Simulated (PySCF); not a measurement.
## Static response to an electric field

Methacryloyl chloride, C4H5ClO.
Geometry (GFN2-xTB, Å), atoms numbered from 1 in this order:
```xyz
11
C4H5ClO angstrom
C      1.4939   -0.1887    0.2374
C      0.1989    0.0532    0.0265
C     -0.8410   -1.0156   -0.0424
C     -0.1919    1.4617   -0.1467
O      0.5119    2.4189   -0.0881
Cl    -1.9181    1.6910   -0.4798
H      1.8691   -1.1883    0.3738
H      2.2075    0.6168    0.2768
H     -1.3270   -1.0097   -1.0163
H     -0.3892   -1.9896    0.1229
H     -1.6088   -0.8470    0.7102
```

Level: B3LYP/def2-SVPD (PySCF), static field, nuclei fixed, core orbitals frozen in the response. The polarisability tensor in these axes (au):

```
x   85.36 -6.62  7.18
y   -6.62 69.21 -2.95
z    7.18 -2.95 46.48
```

Diagonalise the tensor; give its mean and Δα, where Δα² is half the sum of the squared differences of the eigenvalues.

Principal values 45.06, 66.85 and 89.14 au; mean 67.02 au = 9.93 Å³ = 11.05 × 10⁻⁴⁰ C²·m²/J; Δα = 38.17 au (57 % of the mean).

What is the dipole moment, and where does it point?

(0.56, -3.24, 0.33) D, 3.30 D in size, pointing from the negative to the positive side. Measured along this direction, the outermost atoms are O5 at the negative end and H10 at the positive end.

Traceless (Buckingham) quadrupole moment about the centre of nuclear charge: eigenvalues?

-4.43, -0.22, 4.65 D·Å. The values depend on the origin, since the dipole doesn't vanish. The electronic extent ⟨r²⟩ about the same centre is 717 bohr², a root-mean-square distance of 1.93 Å for the 54 electrons.

Find the Langevin capture rate constant for NO+ (29.998 u) meeting this molecule (104.003 u), k = 2.342 × 10⁻⁹ cm³/s × √(α in Å³ / reduced mass in u).

The reduced mass is 23.28 u, so k = 1.53 × 10⁻⁹ cm³/s. The formula leaves out the permanent dipole, which adds to the capture rate.

Rayleigh depolarisation ratio (linearly polarised light, static tensor)?

ρ = 3Δα²/(45ᾱ² + 4Δα²) = 4371.3/(202112 + 5828.3) = 0.021.

Isolated species at its GFN2-xTB geometry (one conformer only).

The TDDFT B3LYP/def2-SVPD run behind this (11 atoms in its input) took 17 s of wall time on one thread of Arm Neoverse V2, with a peak memory of 0.7 GiB. The host was shared with other jobs, which can slow a run.
